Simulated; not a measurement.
# Lattice constants (Å) in related cells

A. MoSi2 (I4/mmm)
B. WSi2 (I4/mmm)

Computed with an electronic-structure code (plane waves, PAW), the program's default PAW set. Each column's cells are at rest at that level. No structure search was made; lower ones may exist. Distinct lengths of the conventional cell; for sheets those of the run's cell.

```tsv
system	PBE	r2SCAN (own geometry)
A	3.217, 7.873	3.202, 7.819
B	3.229, 7.869	3.211, 7.806
```

With PBE the first length of B exceeds that of A by 0.012 Å. With r2SCAN (own geometry) the first length of B exceeds that of A by 0.009 Å.

The program is a code for electronic structure.
